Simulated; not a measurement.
A nudged elastic band was laid between two geometries of H3N + H4OSi (10 atoms, charge 0, multiplicity 1).

The calculation used RKS B3LYP-D4/6-31G*.

```
movable images  : 7
climbing image  : yes
spring          : 5.0 eV/Å²
optimiser       : quadratic models (default)
start path      : through a guess of the saddle point
force threshold : 0.05 eV/Å
iteration limit : 60
end points      : relaxed
```

Image 0:

```xyz
10
Properties=species:S:1:pos:R:3
Si -0.261 0.294 -0.097
H -0.271 0.585 1.365
H 1.116 0.428 -0.624
H -1.150 1.288 -0.762
O -0.742 -1.270 -0.442
H -1.670 -1.482 -0.270
N 1.575 -2.412 1.449
H 0.784 -2.395 0.806
H 2.352 -1.976 0.955
H 1.337 -1.784 2.215
```

Image 8:

```xyz
10
Properties=species:S:1:pos:R:3
Si 0.467 -0.328 -0.468
H -1.050 -1.006 2.627
H 0.556 -0.573 -1.934
H 0.605 1.100 -0.110
O -1.065 -0.699 0.096
H -1.381 -1.592 -0.102
N 1.786 -1.216 0.192
H 2.017 -1.183 1.177
H 2.110 -2.074 -0.236
H -0.973 -1.154 3.352
```

What changes between the two ends?

Bonds broken: Si1–H2, N7–H10. Bonds formed: Si1–N7, H2–H10. H3N + H4OSi becomes H2 + H5NOSi.

Give the energies along the band, and the barrier.

The run converged. The highest image is number 3 of 0 to 8, 43.1 kcal/mol above the first end and 52.1 kcal/mol above the last; the last end lies 9.0 kcal/mol below the first. Neighbouring images differ by up to 1.8 eV, so the band resolves the path poorly. A vibrational analysis at the climbing image gives one clearly imaginary mode, 1540i cm⁻¹: a first-order saddle point. The orbitals stay closed-shell, which can raise the energy where a bond breaks towards radicals; this wasn't checked here.

| image | path coordinate (Å) | energy (kcal/mol) | Si1–H2 (Å) | N7–H10 (Å) | Si1–N7 (Å) |
| --- | --- | --- | --- | --- | --- |
| 0 | 0.00 | 0.0 | 1.49 | 1.02 | 3.62 |
| 1 | 1.66 | 2.6 | 1.49 | 1.02 | 3.73 |
| 2 | 3.32 | 9.2 | 1.48 | 1.02 | 3.18 |
| 3 | 4.98 | 43.1 | 1.86 | 1.24 | 1.90 |
| 4 | 6.01 | 1.1 | 2.69 | 2.08 | 1.73 |
| 5 | 7.04 | -4.8 | 3.15 | 2.78 | 1.73 |
| 6 | 8.07 | -8.1 | 3.22 | 3.25 | 1.73 |
| 7 | 9.10 | -8.7 | 3.25 | 3.65 | 1.72 |
| 8 | 10.13 | -9.0 | 3.51 | 4.20 | 1.72 |

What is the geometry of the highest image?


```xyz
10
Properties=species:S:1:pos:R:3:forces:R:3
Si 0.075 -0.436 0.035 0.01 -0.02 0.02
H -0.475 -0.284 1.803 -0.01 0.00 0.00
H 0.718 -0.752 -1.301 0.00 0.00 0.00
H 0.321 1.022 0.141 -0.01 0.00 0.00
O -1.416 -1.158 -0.200 0.02 0.02 -0.02
H -1.487 -1.464 -1.118 -0.02 0.00 0.01
N 1.323 -1.346 1.134 -0.02 -0.02 -0.04
H 1.181 -2.357 1.156 0.02 0.00 0.01
H 2.320 -1.141 1.044 0.00 0.01 0.01
H 0.511 -0.810 1.902 0.00 0.02 0.02
```

Time of the run: 5.1 min on 1 thread of AMD EPYC 7B13 (Zen 3), on a shared host, peak memory 0.15 GiB.
